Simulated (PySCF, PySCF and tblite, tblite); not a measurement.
# C₃H₈O: conformers and averaged spectra, part 3 of 4

PySCF and tblite. Atoms count from 0. The steps go on from the part before.

## (16) Single-point energy, conformer 1: PBE0/def2-TZVP in chloroform

The job: settings as JSON, then the geometry in Å.

```
{"job": {"xc": "PBE0", "basis": "def2-TZVP", "solvent": "chloroform", "kind": "sp"}, "charge": 0, "multiplicity": 1}
C     -1.449608     0.143652     0.182349
C     -0.317761    -0.034826    -0.814511
O      0.877931     0.595225    -0.445319
C      1.562436    -0.018291     0.600421
H     -1.240000    -0.349424     1.143933
H     -1.623897     1.212925     0.377196
H     -2.379855    -0.291299    -0.214559
H     -0.140027    -1.116215    -0.995821
H     -0.603453     0.408549    -1.781495
H      2.531628     0.488133     0.709406
H      1.752097    -1.091444     0.397015
H      1.031707     0.052329     1.568956
```

Output:

```text
coarse grid: 9304 points
cycle   1  E = -194.1372831812  dE =  2.337e-01  |g| = 5.402e-01  |ddm| = 2.215e+00
cycle   2  E = -194.0854729426  dE =  5.181e-02  |g| = 7.693e-01  |ddm| = 1.108e+00
cycle   3  E = -194.1930221308  dE = -1.075e-01  |g| = 7.336e-02  |ddm| = 7.597e-01
cycle   4  E = -194.1938745649  dE = -8.524e-04  |g| = 2.949e-02  |ddm| = 5.119e-02
cycle   5  E = -194.1940679062  dE = -1.933e-04  |g| = 4.636e-03  |ddm| = 1.911e-02
cycle   6  E = -194.1940723139  dE = -4.408e-06  |g| = 5.395e-04  |ddm| = 3.672e-03
final grid: 87808 points
cycle   7  E = -194.1867700464  dE = -5.654e-05  |g| = 1.067e-02  |ddm| = 4.963e-02
cycle   8  E = -194.1867520999  dE =  1.795e-05  |g| = 1.473e-02  |ddm| = 1.265e-02
cycle   9  E = -194.1867913321  dE = -3.923e-05  |g| = 1.280e-03  |ddm| = 7.692e-03
cycle  10  E = -194.1867916580  dE = -3.259e-07  |g| = 2.048e-04  |ddm| = 1.180e-03
cycle  11  E = -194.1867916678  dE = -9.719e-09  |g| = 3.700e-05  |ddm| = 2.264e-04
cycle  12  E = -194.1867916680  dE = -2.802e-10  |g| = 1.139e-05  |ddm| = 3.673e-05
converged SCF energy = -194.1867916680
```

Run time: 5.2 s. Hardware: 1 thread of Arm Neoverse V1, shared host; peak memory 0.77 GiB.

In short: HOMO -7.35 eV, LUMO 1.49 eV; dipole 1.49 D.

## (17) Shieldings, conformer 2: PBE0/pcSseg-1 in chloroform

The job: settings as JSON, then the geometry in Å.

```
{"job": {"xc": "PBE0", "basis": "pcSseg-1", "solvent": "chloroform", "kind": "nmr", "pop": false}, "charge": 0, "multiplicity": 1}
C      1.691116     0.311104     0.692637
C      0.493269    -0.310739     0.017507
O     -0.664905     0.059189     0.707752
C     -1.828231    -0.462811     0.154366
H      1.601158     1.407488     0.700507
H      1.767355    -0.031431     1.735043
H      2.618202     0.040106     0.166739
H      0.432528     0.018580    -1.042191
H      0.592817    -1.417344    -0.006180
H     -1.974640    -0.136339    -0.896080
H     -2.679973    -0.105491     0.751182
H     -1.834977    -1.572258     0.163802
```

Output:

```text
coarse grid: 9304 points
cycle   1  E = -194.0033083175  dE =  2.532e-01  |g| = 5.244e-01  |ddm| = 2.729e+00
cycle   2  E = -193.9608958921  dE =  4.241e-02  |g| = 7.225e-01  |ddm| = 9.531e-01
cycle   3  E = -194.0562952936  dE = -9.540e-02  |g| = 6.107e-02  |ddm| = 5.904e-01
cycle   4  E = -194.0568869663  dE = -5.917e-04  |g| = 2.426e-02  |ddm| = 4.581e-02
cycle   5  E = -194.0570227614  dE = -1.358e-04  |g| = 3.193e-03  |ddm| = 1.771e-02
cycle   6  E = -194.0570248204  dE = -2.059e-06  |g| = 7.293e-04  |ddm| = 2.256e-03
final grid: 87808 points
cycle   7  E = -194.0913220943  dE = -1.773e-05  |g| = 1.012e-02  |ddm| = 1.660e-02
cycle   8  E = -194.0913077663  dE =  1.433e-05  |g| = 1.366e-02  |ddm| = 1.302e-02
cycle   9  E = -194.0913417901  dE = -3.402e-05  |g| = 1.083e-03  |ddm| = 7.641e-03
cycle  10  E = -194.0913420437  dE = -2.536e-07  |g| = 5.325e-05  |ddm| = 8.812e-04
cycle  11  E = -194.0913420443  dE = -5.425e-10  |g| = 3.009e-05  |ddm| = 7.829e-05
converged SCF energy = -194.0913420443

GIAO shielding tensors (ppm)
atom      isotropic    diamagn.    paramagn.     s11        s22        s33       span
  0 C      167.408     246.983     -79.575    152.502    165.504    184.219     31.717
  1 C      114.919     246.450    -131.530     83.388     95.732    165.638     82.251
  2 O      310.719     397.530     -86.811    286.413    313.449    332.296     45.884
  3 C      125.265     244.145    -118.880     94.766     97.830    183.200     88.434
  4 H       29.997      29.404       0.592     26.354     28.093     35.542      9.188
  5 H       30.000      28.876       1.123     26.353     28.082     35.564      9.210
  6 H       30.231      28.220       2.011     26.489     27.461     36.742     10.254
  7 H       28.084      31.433      -3.349     24.504     27.534     32.214      7.710
  8 H       28.068      30.881      -2.813     24.479     27.510     32.214      7.735
  9 H       28.080      29.277      -1.197     24.474     25.816     33.950      9.476
 10 H       27.536      28.163      -0.628     23.714     25.105     33.787     10.073
 11 H       28.056      28.820      -0.764     24.416     25.793     33.959      9.542
```

Run time: 5.3 s. Hardware: 1 thread of Arm Neoverse V1, shared host; peak memory 0.55 GiB.

This run: HOMO -7.32 eV, LUMO 1.72 eV; dipole 1.48 D.

## (18) Single-point energy, conformer 2: PBE0/def2-TZVP in chloroform

Changed since step 17:

```diff
@@ -1,2 +1,2 @@
-{"job": {"xc": "PBE0", "basis": "pcSseg-1", "solvent": "chloroform", "kind": "nmr", "pop": false}, "charge": 0, "multiplicity": 1}
+{"job": {"xc": "PBE0", "basis": "def2-TZVP", "solvent": "chloroform", "kind": "sp"}, "charge": 0, "multiplicity": 1}
 C      1.691116     0.311104     0.692637
```

Output:

```text
coarse grid: 9304 points
cycle   1  E = -194.1389602699  dE =  2.437e-01  |g| = 5.430e-01  |ddm| = 2.211e+00
cycle   2  E = -194.0816462465  dE =  5.731e-02  |g| = 7.883e-01  |ddm| = 1.108e+00
cycle   3  E = -194.1955218904  dE = -1.139e-01  |g| = 7.083e-02  |ddm| = 7.448e-01
cycle   4  E = -194.1963079526  dE = -7.861e-04  |g| = 2.919e-02  |ddm| = 4.901e-02
cycle   5  E = -194.1964984912  dE = -1.905e-04  |g| = 3.707e-03  |ddm| = 1.790e-02
cycle   6  E = -194.1965011743  dE = -2.683e-06  |g| = 8.655e-04  |ddm| = 2.630e-03
final grid: 87808 points
cycle   7  E = -194.1889221008  dE = -4.635e-05  |g| = 9.721e-03  |ddm| = 3.573e-02
cycle   8  E = -194.1889088988  dE =  1.320e-05  |g| = 1.308e-02  |ddm| = 1.129e-02
cycle   9  E = -194.1889399071  dE = -3.101e-05  |g| = 1.249e-03  |ddm| = 6.965e-03
cycle  10  E = -194.1889402223  dE = -3.152e-07  |g| = 1.361e-04  |ddm| = 1.080e-03
cycle  11  E = -194.1889402265  dE = -4.242e-09  |g| = 3.869e-05  |ddm| = 1.467e-04
cycle  12  E = -194.1889402268  dE = -3.029e-10  |g| = 1.366e-05  |ddm| = 3.048e-05
converged SCF energy = -194.1889402268
```

Wall time 4.9 s (1 thread of Arm Neoverse V1, shared host); peak memory 0.76 GiB.

This run: HOMO -7.36 eV, LUMO 1.46 eV; dipole 1.35 D.

## (19) Averages: properties at PBE0/pcSseg-1 in chloroform

The job: settings as JSON, then the geometry in Å.

```
{"job": {"study": "conf", "smiles": "CCOC", "search": {"seed": 8526, "n_embed": 90, "ff_keep": 14, "window": 4.0, "nmax": 5, "temps": [180, 230, 298.15, 330, 400], "t_ref": 298.15, "order": 0.002, "geom": true}, "level": {"nmr": {"xc": "PBE0", "basis": "pcSseg-1", "solvent": "chloroform"}, "sp": {"xc": "PBE0", "basis": "def2-TZVP", "solvent": "chloroform"}}, "kind": "conf"}, "charge": 0, "multiplicity": 1}
C      1.691116     0.311104     0.692637
C      0.493269    -0.310739     0.017507
O     -0.664905     0.059189     0.707752
C     -1.828231    -0.462811     0.154366
H      1.601158     1.407488     0.700507
H      1.767355    -0.031431     1.735043
H      2.618202     0.040106     0.166739
H      0.432528     0.018580    -1.042191
H      0.592817    -1.417344    -0.006180
H     -1.974640    -0.136339    -0.896080
H     -2.679973    -0.105491     0.751182
H     -1.834977    -1.572258     0.163802
```

Output:

```text
conformer  sym    E(xTB)   E(DFT)   G(298.15 K)  weight  dipole/D
    1     C1      0.000    1.149    0.925   0.1734    1.492
    2     Cs      0.031    0.000    0.000   0.8266    1.353

mean shielding (ppm) by class
class atoms           180 K      230 K   298.15 K      330 K      400 K
  0 C  0            167.589    167.782    168.057    168.176    168.401
  1 C  1             114.99    115.065    115.172    115.218    115.306
  2 O  2            311.028    311.357    311.826    312.027    312.412
  3 C  3            125.429    125.604    125.853    125.959    126.164
  4 H  4,5,6         30.079     30.083     30.088      30.09     30.095
  5 H  7,8           28.062     28.047     28.025     28.016     27.998
  6 H  9,10,11       27.895       27.9     27.906     27.909     27.914
```

Against the first level, at 298 K (shifts, ppm; largest changes first):

```
       atoms  PBE0/pcSseg-1  PBE0/pcSseg-1 in chloroform  change
          O2           27.3                         29.1    +1.8
          C1           69.5                         70.0    +0.5
          C3           58.9                         59.3    +0.4
          C0           16.9                         17.1    +0.2
      H7, H8           3.13                         3.22   +0.09
H9, H10, H11           3.27                         3.34   +0.07
  H4, H5, H6           1.16                         1.16   -0.00
```

Weights: from PBE0/def2-TZVP energies 1: 14 %, 2: 86 %; from PBE0/def2-TZVP in chloroform energies 1: 17 %, 2: 83 % (with a dispersion term where the level has one and the same thermal terms, so they don't follow from the SCF energies alone).

## (20) Shieldings, conformer 1: PBE0/pcSseg-1 in acetone

The job: settings as JSON, then the geometry in Å.

```
{"job": {"xc": "PBE0", "basis": "pcSseg-1", "solvent": "acetone", "kind": "nmr", "pop": false}, "charge": 0, "multiplicity": 1}
C     -1.449608     0.143652     0.182349
C     -0.317761    -0.034826    -0.814511
O      0.877931     0.595225    -0.445319
C      1.562436    -0.018291     0.600421
H     -1.240000    -0.349424     1.143933
H     -1.623897     1.212925     0.377196
H     -2.379855    -0.291299    -0.214559
H     -0.140027    -1.116215    -0.995821
H     -0.603453     0.408549    -1.781495
H      2.531628     0.488133     0.709406
H      1.752097    -1.091444     0.397015
H      1.031707     0.052329     1.568956
```

Output:

```text
coarse grid: 9304 points
cycle   1  E = -194.0040196562  dE =  2.409e-01  |g| = 5.176e-01  |ddm| = 2.728e+00
cycle   2  E = -193.9689813416  dE =  3.504e-02  |g| = 6.919e-01  |ddm| = 8.966e-01
cycle   3  E = -194.0551129261  dE = -8.613e-02  |g| = 6.275e-02  |ddm| = 5.539e-01
cycle   4  E = -194.0557463019  dE = -6.334e-04  |g| = 2.423e-02  |ddm| = 4.771e-02
cycle   5  E = -194.0558806597  dE = -1.344e-04  |g| = 3.617e-03  |ddm| = 1.812e-02
cycle   6  E = -194.0558833954  dE = -2.736e-06  |g| = 4.013e-04  |ddm| = 2.582e-03
final grid: 87808 points
cycle   7  E = -194.0905963042  dE = -2.317e-05  |g| = 1.091e-02  |ddm| = 1.973e-02
cycle   8  E = -194.0905779520  dE =  1.835e-05  |g| = 1.502e-02  |ddm| = 1.424e-02
cycle   9  E = -194.0906191263  dE = -4.117e-05  |g| = 1.076e-03  |ddm| = 8.479e-03
cycle  10  E = -194.0906193737  dE = -2.474e-07  |g| = 9.346e-05  |ddm| = 9.010e-04
cycle  11  E = -194.0906193757  dE = -1.990e-09  |g| = 2.334e-05  |ddm| = 1.012e-04
cycle  12  E = -194.0906193758  dE = -1.058e-10  |g| = 9.546e-06  |ddm| = 2.390e-05
converged SCF energy = -194.0906193758

GIAO shielding tensors (ppm)
atom      isotropic    diamagn.    paramagn.     s11        s22        s33       span
  0 C      171.264     249.322     -78.058    151.927    175.412    186.452     34.525
  1 C      116.421     244.425    -128.003     85.256     96.929    167.080     81.824
  2 O      318.761     396.278     -77.516    268.628    322.030    365.627     96.999
  3 C      128.715     245.479    -116.764     91.738    111.629    182.778     91.041
  4 H       29.565      30.539      -0.974     25.211     29.149     34.335      9.123
  5 H       30.396      29.713       0.683     26.854     27.985     36.348      9.495
  6 H       30.428      28.855       1.572     26.761     27.545     36.977     10.216
  7 H       28.058      30.384      -2.326     23.315     28.318     32.541      9.226
  8 H       27.450      29.421      -1.971     22.346     27.364     32.639     10.293
  9 H       27.673      28.358      -0.685     23.863     25.409     33.748      9.885
 10 H       28.465      29.349      -0.884     24.946     26.092     34.357      9.411
 11 H       27.706      30.050      -2.344     23.517     26.279     33.322      9.805
```

Run time: 5.6 s. Hardware: 1 thread of Arm Neoverse V1, shared host; peak memory 0.55 GiB.

This run: HOMO -7.34 eV, LUMO 1.72 eV; dipole 1.70 D.

## (21) Single-point energy, conformer 1: PBE0/def2-TZVP in acetone

Changed since step 20:

```diff
@@ -1,2 +1,2 @@
-{"job": {"xc": "PBE0", "basis": "pcSseg-1", "solvent": "acetone", "kind": "nmr", "pop": false}, "charge": 0, "multiplicity": 1}
+{"job": {"xc": "PBE0", "basis": "def2-TZVP", "solvent": "acetone", "kind": "sp"}, "charge": 0, "multiplicity": 1}
 C     -1.449608     0.143652     0.182349
```

Output:

```text
coarse grid: 9304 points
cycle   1  E = -194.1393931838  dE =  2.316e-01  |g| = 5.368e-01  |ddm| = 2.215e+00
cycle   2  E = -194.0906276046  dE =  4.877e-02  |g| = 7.570e-01  |ddm| = 1.078e+00
cycle   3  E = -194.1941373365  dE = -1.035e-01  |g| = 7.194e-02  |ddm| = 7.349e-01
cycle   4  E = -194.1949572834  dE = -8.199e-04  |g| = 2.884e-02  |ddm| = 5.023e-02
cycle   5  E = -194.1951419076  dE = -1.846e-04  |g| = 4.449e-03  |ddm| = 1.851e-02
cycle   6  E = -194.1951459780  dE = -4.070e-06  |g| = 4.795e-04  |ddm| = 3.465e-03
final grid: 87808 points
cycle   7  E = -194.1878349564  dE = -5.669e-05  |g| = 1.064e-02  |ddm| = 4.960e-02
cycle   8  E = -194.1878173932  dE =  1.756e-05  |g| = 1.465e-02  |ddm| = 1.263e-02
cycle   9  E = -194.1878561278  dE = -3.873e-05  |g| = 1.261e-03  |ddm| = 7.658e-03
cycle  10  E = -194.1878564425  dE = -3.147e-07  |g| = 2.013e-04  |ddm| = 1.154e-03
cycle  11  E = -194.1878564520  dE = -9.476e-09  |g| = 3.455e-05  |ddm| = 2.278e-04
cycle  12  E = -194.1878564522  dE = -2.436e-10  |g| = 1.108e-05  |ddm| = 3.768e-05
converged SCF energy = -194.1878564522
```

It took 5.1 s on 1 thread of Arm Neoverse V1, shared host; peak memory 0.77 GiB.

This run: HOMO -7.37 eV, LUMO 1.54 eV; dipole 1.61 D.

## (22) Shieldings, conformer 2: PBE0/pcSseg-1 in acetone

The job: settings as JSON, then the geometry in Å.

```
{"job": {"xc": "PBE0", "basis": "pcSseg-1", "solvent": "acetone", "kind": "nmr", "pop": false}, "charge": 0, "multiplicity": 1}
C      1.691116     0.311104     0.692637
C      0.493269    -0.310739     0.017507
O     -0.664905     0.059189     0.707752
C     -1.828231    -0.462811     0.154366
H      1.601158     1.407488     0.700507
H      1.767355    -0.031431     1.735043
H      2.618202     0.040106     0.166739
H      0.432528     0.018580    -1.042191
H      0.592817    -1.417344    -0.006180
H     -1.974640    -0.136339    -0.896080
H     -2.679973    -0.105491     0.751182
H     -1.834977    -1.572258     0.163802
```

Output:

```text
coarse grid: 9304 points
cycle   1  E = -194.0054965725  dE =  2.510e-01  |g| = 5.204e-01  |ddm| = 2.729e+00
cycle   2  E = -193.9664081855  dE =  3.909e-02  |g| = 7.080e-01  |ddm| = 9.104e-01
cycle   3  E = -194.0573630011  dE = -9.095e-02  |g| = 5.990e-02  |ddm| = 5.598e-01
cycle   4  E = -194.0579345228  dE = -5.715e-04  |g| = 2.355e-02  |ddm| = 4.456e-02
cycle   5  E = -194.0580623093  dE = -1.278e-04  |g| = 3.107e-03  |ddm| = 1.710e-02
cycle   6  E = -194.0580642708  dE = -1.961e-06  |g| = 6.985e-04  |ddm| = 2.182e-03
final grid: 87808 points
cycle   7  E = -194.0923553475  dE = -1.782e-05  |g| = 1.010e-02  |ddm| = 1.659e-02
cycle   8  E = -194.0923412920  dE =  1.406e-05  |g| = 1.360e-02  |ddm| = 1.291e-02
cycle   9  E = -194.0923749403  dE = -3.365e-05  |g| = 1.062e-03  |ddm| = 7.542e-03
cycle  10  E = -194.0923751832  dE = -2.429e-07  |g| = 5.092e-05  |ddm| = 8.473e-04
cycle  11  E = -194.0923751838  dE = -5.247e-10  |g| = 2.841e-05  |ddm| = 7.865e-05
converged SCF energy = -194.0923751838

GIAO shielding tensors (ppm)
atom      isotropic    diamagn.    paramagn.     s11        s22        s33       span
  0 C      167.539     247.149     -79.610    152.602    165.574    184.441     31.839
  1 C      115.040     246.479    -131.439     83.385     95.847    165.888     82.503
  2 O      312.263     397.867     -85.604    287.056    315.748    333.985     46.930
  3 C      125.362     244.207    -118.845     94.781     97.822    183.481     88.700
  4 H       30.030      29.458       0.572     26.394     28.120     35.576      9.182
  5 H       30.032      28.925       1.107     26.391     28.108     35.597      9.205
  6 H       30.161      28.172       1.989     26.404     27.368     36.711     10.307
  7 H       28.040      31.400      -3.360     24.430     27.492     32.198      7.768
  8 H       28.025      30.855      -2.830     24.407     27.468     32.199      7.792
  9 H       28.030      29.230      -1.200     24.420     25.749     33.922      9.501
 10 H       27.533      28.155      -0.622     23.700     25.091     33.808     10.108
 11 H       28.008      28.780      -0.771     24.365     25.729     33.932      9.567
```

Run time: 5.3 s. Hardware: 1 thread of Arm Neoverse V1, shared host; peak memory 0.55 GiB.

Key values: HOMO -7.33 eV, LUMO 1.75 eV; dipole 1.60 D.

## (23) Single-point energy, conformer 2: PBE0/def2-TZVP in acetone

Changed since step 22:

```diff
@@ -1,2 +1,2 @@
-{"job": {"xc": "PBE0", "basis": "pcSseg-1", "solvent": "acetone", "kind": "nmr", "pop": false}, "charge": 0, "multiplicity": 1}
+{"job": {"xc": "PBE0", "basis": "def2-TZVP", "solvent": "acetone", "kind": "sp"}, "charge": 0, "multiplicity": 1}
 C      1.691116     0.311104     0.692637
```

Output:

```text
coarse grid: 9304 points
cycle   1  E = -194.1411111313  dE =  2.416e-01  |g| = 5.391e-01  |ddm| = 2.211e+00
cycle   2  E = -194.0875696259  dE =  5.354e-02  |g| = 7.738e-01  |ddm| = 1.063e+00
cycle   3  E = -194.1965709176  dE = -1.090e-01  |g| = 6.967e-02  |ddm| = 7.082e-01
cycle   4  E = -194.1973337967  dE = -7.629e-04  |g| = 2.848e-02  |ddm| = 4.798e-02
cycle   5  E = -194.1975147848  dE = -1.810e-04  |g| = 3.611e-03  |ddm| = 1.734e-02
cycle   6  E = -194.1975173435  dE = -2.559e-06  |g| = 8.133e-04  |ddm| = 2.518e-03
final grid: 87808 points
cycle   7  E = -194.1899324610  dE = -4.648e-05  |g| = 9.700e-03  |ddm| = 3.570e-02
cycle   8  E = -194.1899194951  dE =  1.297e-05  |g| = 1.303e-02  |ddm| = 1.120e-02
cycle   9  E = -194.1899501530  dE = -3.066e-05  |g| = 1.233e-03  |ddm| = 6.889e-03
cycle  10  E = -194.1899504587  dE = -3.057e-07  |g| = 1.326e-04  |ddm| = 1.046e-03
cycle  11  E = -194.1899504628  dE = -4.092e-09  |g| = 3.583e-05  |ddm| = 1.475e-04
cycle  12  E = -194.1899504630  dE = -2.559e-10  |g| = 1.334e-05  |ddm| = 2.962e-05
converged SCF energy = -194.1899504630
```

Wall time 5 s (1 thread of Arm Neoverse V1, shared host); peak memory 0.76 GiB.

This run: HOMO -7.38 eV, LUMO 1.50 eV; dipole 1.48 D.

(Part 3 of 4 ends here.)
